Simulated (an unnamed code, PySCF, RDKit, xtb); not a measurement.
# Which structure has the formula CHF2S−?

Only the formula CHF2S− is given (charge -1). Aim: find the structure of lowest free energy at 298.15 K, then its properties.

The funnel: GFN2-xTB relaxations, single points with a density functional, relaxations at PBE0-D3(BJ)/def2-SVPD, harmonic vibrations, and a last energy at a higher level. All values are calculated.

8 further runs of the same task are left out: 8 set aside as unsound or not needed.

**1. Possible bonding patterns**

All bonding patterns within simple valence rules are listed by program: one Lewis structure each, at most two rings and one unusual centre or charged pair. O–O, O–halogen and N–halogen bonds and N–N–N chains are not drawn. That gives 7 candidates.

```
label         SMILES     spin
 c202       F[CH-]SF  singlet
 c435    [CH-]=S(F)F  singlet
 c629  F/[C-]=[SH]\F  singlet
 c817      FC(F)[S-]  singlet
 c835  F/[C-]=[SH]/F  singlet
 c955  [C-]#[SH](F)F  singlet
 c983      F[C-](F)S  singlet
```

Candidates are built by distance geometry, with a force field where one applies, in up to four conformers (letters a to d). 10 starts with atoms placed at random are added, to find patterns that the rules miss.

**2. Cheap relaxation of all starts**

All 18 starts are relaxed the same way. One of them, c718 (atoms placed at random), in full:

start.xyz

```xyz
5
c718
C     -1.997530    -0.019960     0.105960
F     -0.092280    -0.714490    -0.296850
F     -1.318310     0.206920     0.994120
S     -0.584310    -1.780130     0.686790
H      0.817450    -1.574650    -0.080960
```

On the command line:

```bash
xtb start.xyz --gfn 2 --opt --chrg -1
```

Output, shortened:

```text
* xtb version 6.7.1
[...]
          :  # basis functions                  23          :
[...]
          :  # electrons                        26          :
[...]
          :  Hamiltonian                  GFN2-xTB          :
[...]
          :  net charge                         -1          :
          :  unpaired electrons                  0          :
[...]
   *** convergence criteria satisfied after 17 iterations ***
[...]
   *** GEOMETRY OPTIMIZATION CONVERGED AFTER 23 ITERATIONS ***
[...]
   *** convergence criteria satisfied after 3 iterations ***
[...]
         ::                     SUMMARY                     ::
         :::::::::::::::::::::::::::::::::::::::::::::::::::::
         :: total energy             -15.533966624133 Eh    ::
         :: gradient norm              0.000401606042 Eh/a0 ::
         :: HOMO-LUMO gap              4.126764308105 eV    ::
         ::.................................................::
         :: SCC energy               -15.558202829833 Eh    ::
         :: -> isotropic ES            0.151007798957 Eh    ::
         :: -> anisotropic ES         -0.008656099718 Eh    ::
         :: -> anisotropic XC         -0.005811251946 Eh    ::
         :: -> dispersion             -0.002382969041 Eh    ::
         :: repulsion energy           0.024236205700 Eh    ::
         :: add. restraining           0.000000000000 Eh    ::
         :: total charge              -1.000000000000 e     ::
         :::::::::::::::::::::::::::::::::::::::::::::::::::::
[...]
        13        2.0000           -0.1477107              -4.0194 (HOMO)
        14                          0.0039451               0.1074 (LUMO)
[...]
     #   Z          covCN         q      C6AA      α(0)
     1   6 C        2.521     0.063    26.705     8.443
     2   9 F        0.798    -0.343    12.820     4.230
     3   9 F        0.798    -0.343    12.821     4.230
     4  16 S        1.918    -0.501   163.625    21.529
     5   1 H        0.923     0.124     1.578     1.965
[...]
     #   Z sym  total        # sym  WBO       # sym  WBO       # sym  WBO
 ---------------------------------------------------------------------------
     1   6 C    2.772 --     4 S    0.986     2 F    0.888     3 F    0.888
     2   9 F    0.961 --     1 C    0.888
     3   9 F    0.961 --     1 C    0.888
     4  16 S    2.036 --     1 C    0.986     5 H    0.972
     5   1 H    0.985 --     4 S    0.972
 ---------------------------------------------------------------------------
[...]
molecular dipole:
                 x           y           z       tot (Debye)
 q only:        1.712       1.265      -0.430
   full:        2.200       1.595      -0.425       6.992
molecular quadrupole (traceless):
[...]
          | TOTAL ENERGY              -15.533966624133 Eh   |
          | GRADIENT NORM               0.000401606042 Eh/α |
          | HOMO-LUMO GAP               4.126764308105 eV   |
           -------------------------------------------------
[...]
```

**3. Distinct minima at GFN2-xTB**

16 of the 18 relaxations converged; 8 ended on a minimum already found. 8 distinct structures remain:

```
label             start      SMILES after     spin  energy (kcal/mol)           note
c817a             drawn         FC(F)[S-]  singlet                0.0               
c202a  drawn and random  [F].[F][CH][S] ‡  singlet               24.8  loosely bound
c983a             drawn         F[C-](F)S  singlet               34.5               
 c647            random         F[C-](F)S  singlet               36.2               
 c439            random         F[C-](F)S  singlet               37.8               
c435a             drawn       [CH-]=S(F)F  singlet               49.1               
 c199            random         F.F[C-]=S  singlet               51.5  loosely bound
c835a             drawn  [F].[F][C][SH] ‡  singlet               69.3     fell apart
```

‡ marks the bonded skeleton alone, with all bonds drawn single: no Lewis structure was assigned that passes a check against the bond lengths.

**4. Second filter: single points**

A choice of the minima (the low ones first, few conformers of a pattern, up to a cap) and the lowest that fell apart get a single point at r2SCAN-D4/def2-SVPD on the tight-binding geometry, and one at HF/STO-3G for comparison. The lowest singlets are also tried as triplets at the same geometry (label ending in t). The first, c817a:

input.yaml

```yaml
crystal:
  periodic: [false, false, false]
  atoms:
    - {symbol: C, position_ang: [0.520744, -0.301809, 2.697159]}
    - {symbol: F, position_ang: [0.968319, 0.195548, 3.922247]}
    - {symbol: F, position_ang: [0.363160, 0.871535, 1.956306]}
    - {symbol: S, position_ang: [-0.868893, -1.331489, 2.770706]}
    - {symbol: H, position_ang: [1.405112, -0.801048, 2.252907]}
basis:
  gaussian:
    orbitals: def2-SVPD
total_charge: -1
hamiltonian:
  xc: {name: r2SCAN}
  dispersion: d4
scf:
  lower_state_search: "off"
output: {orbitals: {seedname: orbitals}}
```

On the command line:

```bash
dft run input.yaml --threads 1 --pin off --max-ram 2610MiB --events-out events.jsonl --progress --plain --runs-dir runs
```

Output, shortened:

```text
Warning: RAYON_NUM_THREADS=1 ignored (pool sized by the plan → 1); use --threads N
Functional definition: r2SCAN
  name "r2SCAN"
[...]
873 factors; their error is unknown
[...]
mean field -17312.39415002 eV, -636.2187502511 hartree, gradient 1.7e-6 eV, S^2 0.000000; 0 other end points of the search recorded, 0 dependent functions left out
reference -17312.39416266 eV, -636.2187507154 hartree; 21, 21 occupied and 80, 80 virtual orbitals, 873 factors
Total energy: -17312.41475022 eV, -636.2195072945 hartree
Checks for a lower state left out: stability, starts, cluster_reference, orbital_swaps, neighbouring_geometries, increment
```

It took 1.2 s on 1 thread of Intel Xeon 6975P-C (Granite Rapids), shared host.

Relative energies in kcal/mol, each column from its lowest structure that stays in one piece:

```
 label            SMILES     spin  GFN2-xTB  HF/STO-3G  r2SCAN-D4/def2-SVPD
 c817a         FC(F)[S-]  singlet       0.0        0.0                  0.0
 c202a  [F].[F][CH][S] ‡  singlet      24.8       91.7                 28.9
  c647         F[C-](F)S  singlet      36.2       22.6                 47.7
 c983a         F[C-](F)S  singlet      34.5       23.6                 50.1
 c835a  [F].[F][C][SH] ‡  singlet      69.3      191.1                 73.5
c202at  [F].[F][CH][S] ‡  triplet         –          –                 96.6
c817at         FC(F)[S-]  triplet         –          –                103.6
 c647t         F[C-](F)S  triplet         –          –                123.6
```

‡ marks the bonded skeleton alone, with all bonds drawn single: no Lewis structure was assigned that passes a check against the bond lengths.

**5. Refinement at PBE0-D3(BJ)/def2-SVPD**

3 candidates are relaxed at PBE0-D3(BJ)/def2-SVPD (chosen among the lowest in one piece). The first, c817a:

Edit input.yaml of step 4 so:

```diff
@@ -9,10 +9,6 @@
 basis:
-  gaussian:
-    orbitals: def2-SVPD
+  gaussian: {orbitals: def2-SVPD}
+relax: {f_tol: 0.003}
+scf: {lower_state_search: "off"}
 total_charge: -1
-hamiltonian:
-  xc: {name: r2SCAN}
-  dispersion: d4
-scf:
-  lower_state_search: "off"
-output: {orbitals: {seedname: orbitals}}
+hamiltonian: {xc: pbe0, dispersion: d3bj}
```

On the command line:

```bash
dft run input.yaml --threads 1 --pin off --max-ram 2610MiB --events-out events.jsonl --progress --plain --runs-dir runs
```

Output, shortened:

```text
Warning: RAYON_NUM_THREADS=1 ignored (pool sized by the plan → 1); use --threads N
[...]
Functional definition: PBE0
  name "PBE0"
[...]
878 factors; their error is unknown
[...]
mean field -17305.88523260 eV, -635.9795519476 hartree, gradient 5.0e-6 eV, S^2 0.000000; 0 other end points of the search recorded, 0 dependent functions left out
[...]
reference -17305.88526267 eV, -635.9795530528 hartree; 21, 21 occupied and 80, 80 virtual orbitals, 878 factors
relax step   1: F+E_penalty+E_count = -17305.94668479 eV  Δ(F+E_penalty+E_count) = +0.000e0 eV  max|allowed force component| = 5.276e-1 eV/Å  Δτ_max = 0.0000 Å  (15 SCF iters, accepted)
[...]
relax step   4: F+E_penalty+E_count = -17305.95571191 eV  Δ(F+E_penalty+E_count) = -2.946e-5 eV  max|allowed force component| = 7.350e-3 eV/Å  Δτ_max = 0.0011 Å  (13 SCF iters, accepted)
[...]
relax step   5: F+E_penalty+E_count = -17305.95571337 eV  Δ(F+E_penalty+E_count) = -1.459e-6 eV  max|allowed force component| = 1.758e-3 eV/Å  Δτ_max = 0.0002 Å  (12 SCF iters, accepted)
Total energy: -17305.95574344 eV, -635.9821431733 hartree
Atom 0 at     0.529422    -0.306055     2.692766 Å, force    -0.001703    -0.001758    -0.001446 eV/Å
Atom 1 at     0.967052     0.184179     3.931516 Å, force     0.000837     0.000626     0.001408 eV/Å
Atom 2 at     0.355403     0.867234     1.944639 Å, force     0.000146     0.000426    -0.000200 eV/Å
Atom 3 at    -0.883129    -1.324585     2.777465 Å, force     0.000589     0.000395    -0.000025 eV/Å
Atom 4 at     1.419695    -0.788037     2.252939 Å, force     0.000131     0.000310     0.000263 eV/Å
Dipole moment:     0.602792     0.319745    -0.075582 e Å
Checks for a lower state left out: stability, starts, cluster_reference, orbital_swaps, neighbouring_geometries, increment
```

Run time: 5.4 s. Hardware: 1 thread of Intel Xeon 6975P-C (Granite Rapids), shared host.

Energy change by step (eV): 0.0000, -0.0076, -0.0090, -0.0090, -0.0090.

After the run. Bond lengths: C1–F2 1.402 Å, C1–F3 1.402 Å, C1–S4 1.744 Å, C1–H5 1.104 Å. Angles: F2–C1–F3 102.6°, F2–C1–S4 114.5°, F3–C1–S4 114.5°, F2–C1–H5 104.7°, F3–C1–H5 104.6°, S4–C1–H5 114.7°.

**6. After refinement**

```
label     spin  r2SCAN-D4/def2-SVPD (kcal/mol)  PBE0-D3(BJ)/def2-SVPD, relaxed (kcal/mol)   time
c817a  singlet                             0.0                                        0.0  5.4 s
c202a  singlet                            28.9                                       31.8   14 s
 c647  singlet                            47.7                                       48.3  7.8 s
```

c817a: Bond lengths: C1–F2 1.402 Å, C1–F3 1.402 Å, C1–S4 1.744 Å, C1–H5 1.104 Å. Angles: F2–C1–F3 102.6°, F2–C1–S4 114.5°, F3–C1–S4 114.5°, F2–C1–H5 104.7°, F3–C1–H5 104.6°, S4–C1–H5 114.7°.

c202a: Bond lengths: C1–F2 1.394 Å, C1–S4 1.595 Å, C1–H5 1.097 Å. Angles: F2–C1–S4 123.6°, F2–C1–H5 107.6°, S4–C1–H5 127.2°. A long bond or contact: F3–S4 2.066 Å.

c647: Bond lengths: C1–F2 1.418 Å, C1–F3 1.418 Å, C1–S4 1.856 Å, S4–H5 1.373 Å. Angles: F2–C1–F3 100.1°, F2–C1–S4 105.1°, F3–C1–S4 105.1°, C1–S4–H5 103.4°.

**7. Are they minima? Harmonic frequencies**

The lowest few in one piece go on as finalists. Harmonic vibrations at PBE0-D3(BJ)/def2-SVPD test each finalist and give the zero-point energy and the thermal terms. The first, c817a:

input.yaml

```yaml
basis:
  gaussian:
    orbitals: def2-SVPD
crystal:
  periodic: [false, false, false]
  atoms:
    - {symbol: C, position_ang: [0.529422, -0.306055, 2.692766]}
    - {symbol: F, position_ang: [0.967052, 0.184179, 3.931516]}
    - {symbol: F, position_ang: [0.355403, 0.867234, 1.944639]}
    - {symbol: S, position_ang: [-0.883129, -1.324585, 2.777465]}
    - {symbol: H, position_ang: [1.419695, -0.788037, 2.252939]}
total_charge: -1
hamiltonian:
  xc: pbe0
  dispersion: d3bj
scf:
  lower_state_search: "off"
phonons: {}
```

On the command line:

```bash
dft run input.yaml --threads 1 --pin off --max-ram 2610MiB --events-out events.jsonl --progress --plain --runs-dir runs
```

Output, shortened:

```text
Warning: RAYON_NUM_THREADS=1 ignored (pool sized by the plan → 1); use --threads N
[... 2 set-up lines as earlier in the session ...]
[...]
878 factors; their error is unknown
[...]
mean field -17305.89430490 eV, -635.9798853487 hartree, gradient 1.2e-6 eV, S^2 0.000000; 0 other end points of the search recorded, 0 dependent functions left out
[...]
reference -17305.89433496 eV, -635.9798864535 hartree; 21, 21 occupied and 80, 80 virtual orbitals, 878 factors
[...]
878 factors; their error is unknown
mean field -17305.89414828 eV, -635.9798795930 hartree, gradient 8.9e-7 eV, S^2 0.000000; 0 other end points of the search recorded, 0 dependent functions left out
[...]
reference -17305.89417835 eV, -635.9798806978 hartree; 21, 21 occupied and 80, 80 virtual orbitals, 878 factors
[...]
878 factors; their error is unknown
[...]
mean field -17305.89427345 eV, -635.9798841928 hartree, gradient 1.4e-6 eV, S^2 0.000000; 0 other end points of the search recorded, 0 dependent functions left out
[...]
reference -17305.89430351 eV, -635.9798852977 hartree; 21, 21 occupied and 80, 80 virtual orbitals, 878 factors
Total energy: -17305.95574366 eV, -635.9821431814 hartree
Atom 0 at     0.529422    -0.306055     2.692766 Å, force    -0.001701    -0.001780    -0.001453 eV/Å
Atom 1 at     0.967052     0.184179     3.931516 Å, force     0.000837     0.000630     0.001421 eV/Å
Atom 2 at     0.355403     0.867234     1.944639 Å, force     0.000142     0.000436    -0.000207 eV/Å
Atom 3 at    -0.883129    -1.324585     2.777465 Å, force     0.000598     0.000402    -0.000024 eV/Å
Atom 4 at     1.419695    -0.788037     2.252939 Å, force     0.000124     0.000312     0.000263 eV/Å
Dipole moment:     0.602793     0.319745    -0.075581 e Å
Vibrations: 353.08 415.11 560.25 843.83 882.27 944.34 1293.77 1309.28 3045.31 cm⁻¹, zero-point energy 0.598052 eV
Checks for a lower state left out: stability, starts, cluster_reference, orbital_swaps, neighbouring_geometries, increment
```

Run time: 29 s. Hardware: 1 thread of Intel Xeon 6975P-C (Granite Rapids), shared host.

**8. Zero-point energy and free-energy terms**

At 298.15 K and 1 atm, ideal gas, rigid rotor and harmonic oscillator:

```
label            SMILES     spin  point group  lowest mode (cm⁻¹)  zero-point (kcal/mol)  G − E (kcal/mol)
c817a         FC(F)[S-]  singlet           Cs                 353                   13.8              -3.3
c202a  [F].[F][CH][S] ‡  singlet           C1                 134                   12.0              -6.2
 c647         F[C-](F)S  singlet           Cs                 279                   10.0              -7.3
```

Chiral structures get −RT ln 2 for their mirror image.

‡ marks the bonded skeleton alone, with all bonds drawn single: no Lewis structure was assigned that passes a check against the bond lengths.

**9. Last filter: a higher level**

Each finalist gets a single point at CCSD(T)/def2-SVPD + MP2/def2-TZVPPD - MP2/def2-SVPD.

c817a, CCSD(T)/def2-SVPD:

Edit input.yaml of step 7 so:

```diff
@@ -1,4 +1 @@
-basis:
-  gaussian:
-    orbitals: def2-SVPD
 crystal:
@@ -11,8 +8,8 @@
     - {symbol: H, position_ang: [1.419695, -0.788037, 2.252939]}
+basis:
+  gaussian:
+    orbitals: def2-SVPD
 total_charge: -1
-hamiltonian:
-  xc: pbe0
-  dispersion: d3bj
-scf:
-  lower_state_search: "off"
-phonons: {}
+correlation:
+  method: ccsd_t
+  frozen_orbitals: {F: 1, S: 5, H: 0, C: 1}
```

On the command line:

```bash
dft run input.yaml --threads 1 --pin off --max-ram 2610MiB --events-out events.jsonl --progress --plain --runs-dir runs
```

Output, shortened:

```text
Warning: RAYON_NUM_THREADS=1 ignored (pool sized by the plan → 1); use --threads N
Functional definition: HF
  name "HF"
[...]
968 factors; integrals over basis functions are off by at most 8.2e-4 eV
[...]
mean field -17267.99899976 eV, -634.5872585711 hartree, gradient 1.3e-6 eV, S^2 0.000000; 0 other end points of the search recorded, 0 dependent functions left out
8 core orbitals not correlated: weight in the atoms' cores, before any rotation towards them, 1.000 or more for the frozen orbitals, at most 0.000 for the correlated occupied ones
reference -17267.99899976 eV, -634.5872585711 hartree; 13, 13 occupied and 80, 80 virtual orbitals, 968 factors
second order -18.48140330 eV of doubles, -0.00000000 eV of singles
cycle   1  -18.49550809 eV  change   -1.4e-2 eV  update   1.1e-1
[...]
cycle  10  -19.06138603 eV  change   -2.2e-5 eV  update   1.1e-5
perturbative correction -0.58837845 eV, -0.0216225091 hartree
Total energy: -17287.64876424 eV, -635.3093740965 hartree
```

Wall time 7.5 s (1 thread of Intel Xeon 6975P-C (Granite Rapids), shared host).

**10. c817a at MP2/def2-TZVPPD**

Edit input.yaml of step 9 so:

```diff
@@ -1 +1,4 @@
+basis:
+  gaussian:
+    orbitals: def2-TZVPPD.json
 crystal:
@@ -8,8 +11,5 @@
     - {symbol: H, position_ang: [1.419695, -0.788037, 2.252939]}
-basis:
-  gaussian:
-    orbitals: def2-SVPD
 total_charge: -1
 correlation:
-  method: ccsd_t
+  method: mp2
   frozen_orbitals: {F: 1, S: 5, H: 0, C: 1}
```

The basis set def2-TZVPPD is read from a file made from the Basis Set Exchange's data (not shown).

On the command line:

```bash
dft run input.yaml --threads 1 --pin off --max-ram 2610MiB --events-out events.jsonl --progress --plain --runs-dir runs
```

Output:

```text
Warning: RAYON_NUM_THREADS=1 ignored (pool sized by the plan → 1); use --threads N
[... 2 set-up lines as earlier in the session ...]
  exchange = exact_x
  correlation = 0
1144 factors; integrals over basis functions are off by at most 9.8e-4 eV
mean field evaluation 1: about -17275.2174 eV, gradient 3.9e1 eV
mean field evaluation 2: about -17275.3497 eV, gradient 3.9e1 eV
mean field evaluation 4: about -17279.1457 eV, gradient 3.0e0 eV
mean field evaluation 8: about -17279.2048 eV, gradient 4.3e-1 eV
mean field evaluation 16: about -17279.2059 eV, gradient 2.9e-6 eV
mean field -17279.20594698 eV, -634.9991062852 hartree, gradient 2.9e-6 eV, S^2 0.000000; 0 other end points of the search recorded, 0 dependent functions left out
8 core orbitals not correlated: weight in the atoms' cores, before any rotation towards them, 1.000 or more for the frozen orbitals, at most 0.000 for the correlated occupied ones
reference -17279.20594698 eV, -634.9991062852 hartree; 13, 13 occupied and 164, 164 virtual orbitals, 1144 factors
second order -23.26901334 eV of doubles, -0.00000000 eV of singles
Total energy: -17302.47496032 eV, -635.8542267531 hartree
```

Wall time 3.3 s (1 thread of Intel Xeon 6975P-C (Granite Rapids), shared host).

**11. c202a at CCSD(T)/def2-SVPD**

input.yaml

```yaml
crystal:
  periodic: [false, false, false]
  atoms:
    - symbol: C
      position_ang: [-1.119181, 1.309032, -0.156225]
    - symbol: F
      position_ang: [-2.225273, 0.933592, 0.604227]
    - symbol: F
      position_ang: [1.621219, 0.982802, 1.328975]
    - symbol: S
      position_ang: [0.132175, 2.101867, 0.435897]
    - symbol: H
      position_ang: [-1.170738, 0.765216, -1.107593]
basis:
  gaussian: {orbitals: def2-SVPD}
total_charge: -1
correlation: {method: ccsd_t, frozen_orbitals: {F: 1, S: 5, H: 0, C: 1}}
```

On the command line:

```bash
dft run input.yaml --threads 1 --pin off --max-ram 2610MiB --events-out events.jsonl --progress --plain --runs-dir runs
```

Output, shortened:

```text
Warning: RAYON_NUM_THREADS=1 ignored (pool sized by the plan → 1); use --threads N
[... 2 set-up lines as earlier in the session ...]
[...]
968 factors; integrals over basis functions are off by at most 1.1e-3 eV
[...]
mean field -17265.91184596 eV, -634.5105570836 hartree, gradient 6.9e-6 eV, S^2 0.000000; 0 other end points of the search recorded, 0 dependent functions left out; unrestricted orbitals would lower it
8 core orbitals not correlated: weight in the atoms' cores, before any rotation towards them, 1.000 or more for the frozen orbitals, at most 0.000 for the correlated occupied ones
reference -17265.91184596 eV, -634.5105570836 hartree; 13, 13 occupied and 80, 80 virtual orbitals, 968 factors
second order -19.30404482 eV of doubles, -0.00000000 eV of singles
cycle   1  -18.92958463 eV  change    3.7e-1 eV  update   1.5e-1
[...]
cycle  12  -19.68710326 eV  change    1.0e-5 eV  update   8.4e-6
perturbative correction -0.73813203 eV, -0.0271258519 hartree
Total energy: -17286.33708125 eV, -635.2611706359 hartree
```

It took 7.8 s on 1 thread of Intel Xeon 6975P-C (Granite Rapids), shared host.

For c202a the log finds that unrestricted Hartree-Fock orbitals lie lower, a sign to watch the closed-shell reference there.

(Continued in part 2 of 2.)
